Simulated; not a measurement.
System: antifluorite Na2Se. Method: RPBE (plane waves, PAW).

Settings: plane-wave cutoff 520 eV, 8×8×8 k mesh, Fermi–Dirac smearing 0.01 eV, scalar-relativistic PAW data made under PBE.

Cell (measured lattice):

```yaml
crystal:
  lattice:
    - [0.00000, 3.41160, 3.41160]
    - [3.41160, 0.00000, 3.41160]
    - [3.41160, 3.41160, 0.00000]
  atoms:
    - { symbol: Na, position: [0.25000, 0.25000, 0.25000] }
    - { symbol: Na, position: [0.75000, 0.75000, 0.75000] }
    - { symbol: Se, position: [0.00000, 0.00000, 0.00000] }
```

### Question
Give the computed band gap.

### Answer

- band gap = 2.25 eV (direct)

Note: cell and atoms aren't relaxed at this level (pressure 1.5 GPa).

Spin–orbit coupling is not included.

Computing time: very roughly 9 core-seconds.
